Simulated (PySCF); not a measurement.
**One shape, several levels: [NO2]+ (SMILES O=[N+]=O)**

Aim: a comparison of 6 runs (B3LYP/def2-TZVPPD, BHLYP/def2-TZVPPD, PBE/def2-TZVPPD, PBE0/def2-TZVPPD, r2SCAN/def2-TZVPPD, wB97M-V/def2-TZVPPD) of [NO2]+. 

The results are computed with PySCF 2.14.0.

3 further runs of the same task are left out: 3 set aside as unsound or not needed. Runs told in other sessions of the task aren't counted.

### 1 Starting point

The species is [NO2]+ (3 atoms), meant as a singlet with charge +1. SMILES: `O=[N+]=O`. One bond was lengthened or shortened from a relaxed shape.

Bond lengths: O1–N2 1.636 Å, N2–O3 1.091 Å. Angles: O1–N2–O3 180.0°.

### 2 The energy at B3LYP/def2-TZVPPD (run 1)

The input, mol.xyz:

```xyz
3

O     -0.844774     1.366756    -0.308992
N     -0.000010    -0.000010     0.000000
O      0.563210    -0.911180     0.206000
```

The input, calc.py:

```python
from pyscf import gto, dft

mol = gto.Mole()
mol.atom = 'mol.xyz'
mol.charge = 1
mol.verbose = 3
mol.max_memory = 1860
mol.basis = 'def2-tzvppd'
mol.build()

ks = dft.RKS(mol, xc='b3lyp')
ks.grids.level = 5
ks.conv_tol = 1e-10
ks.kernel()
if not ks.converged:
    ks = ks.newton().run(ks.mo_coeff, ks.mo_occ)

e_final = ks.e_tot
print('Final energy', e_final)
```

The run is started by

```console
OMP_NUM_THREADS=1 python calc.py
```

The log of the run:

```text
converged SCF energy = -204.654836490987
Final energy -204.65483649098732
```

Run time: 15 s. Hardware: 1 thread of Arm Neoverse V1, shared host; peak memory 0.61 GiB.

### 3 The energy at BHLYP/def2-TZVPPD (run 2)

The input, input.xyz:

```xyz
3
NO2
O     -0.844774     1.366756    -0.308992
N     -0.000010    -0.000010     0.000000
O      0.563210    -0.911180     0.206000
```

The input, run.py:

```python
from pyscf import gto, dft

mol = gto.Mole()
mol.atom = 'input.xyz'
mol.basis = 'def2-tzvppd'
mol.charge = 1
mol.verbose = 3
mol.max_memory = 1860
mol.build()

myscf = dft.RKS(mol)
myscf.xc = 'bhandhlyp'
myscf.conv_tol = 1e-10
myscf.grids.level = 5
myscf.kernel()
if not myscf.converged:
    myscf = myscf.newton().run(myscf.mo_coeff, myscf.mo_occ)

etot = myscf.e_tot
print(f'total energy: {etot:.8f} hartree')
```

The run is started by

```console
OMP_NUM_THREADS=1 python run.py
```

The log of the run:

```text
converged SCF energy = -204.527287064388
total energy: -204.52728706 hartree
```

It took 14 s on 1 thread of Arm Neoverse V1, shared host; peak memory 0.61 GiB.

Runs 3 to 5 aren't shown in full; the table further down has their settings and results.

### 4 A single-point energy at wB97M-V/def2-TZVPPD (run 6)

The input, input.py:

```python
from pyscf import gto, dft

mol = gto.Mole()
mol.atom = '''
O     -0.844774     1.366756    -0.308992
N     -0.000010    -0.000010     0.000000
O      0.563210    -0.911180     0.206000
'''
mol.max_memory = 1860
mol.verbose = 4
mol.basis = 'def2-tzvppd'
mol.charge = 1
mol.build()

mf = dft.RKS(mol, xc='wb97m-v')
mf.nlcgrids.level = 1
mf.grids.level = 5
mf.conv_tol = 1e-10
mf.kernel()
if not mf.converged:
    mf = mf.newton().run(mf.mo_coeff, mf.mo_occ)

etot = mf.e_tot
print(f'total energy: {etot:.8f} hartree')
```

The run is started by

```console
OMP_NUM_THREADS=1 python input.py
```

The log of the run:

```text
PySCF version 2.14.0

[... 85 lines left out ...]
converged SCF energy = -204.605975335575
total energy: -204.60597534 hartree
```

Run time: 54 s. Hardware: 1 thread of Arm Neoverse V1, shared host; peak memory 0.67 GiB.

### 5 Overview of the runs

```tsv
run	level	nlc grid	energy (Eh)	HOMO energy (eV)	LUMO energy (eV)	HOMO–LUMO gap (eV)	wall time
1	B3LYP/def2-TZVPPD	–	-204.654836	-18.39	-13.38	5.02	15 s
2	BHLYP/def2-TZVPPD	–	-204.527287	-20.13	-11.62	8.51	14 s
3	PBE/def2-TZVPPD	–	-204.480775	-17.11	-14.85	2.26	14 s
4	PBE0/def2-TZVPPD	–	-204.432979	-18.58	-12.93	5.65	15 s
5	r2SCAN/def2-TZVPPD	–	-204.565155	-17.43	-14.42	3.01	30 s
6	wB97M-V/def2-TZVPPD	1	-204.605975	-20.83	-10.28	10.56	54 s
```

### 6 Outcome

| quantity | value |
| --- | --- |
| run 6: total energy | -204.60598 Eh |
| run 6: HOMO energy | -20.83 eV |
| run 6: LUMO energy | -10.28 eV |
| run 6: HOMO–LUMO gap | 10.56 eV |

**Reading.** The HOMO–LUMO gap runs from 2.26 eV (PBE/def2-TZVPPD) to 10.56 eV (wB97M-V/def2-TZVPPD). Totals of different functionals can't be ranked against each other. All runs together took 2.4 min, the longest 54 s.
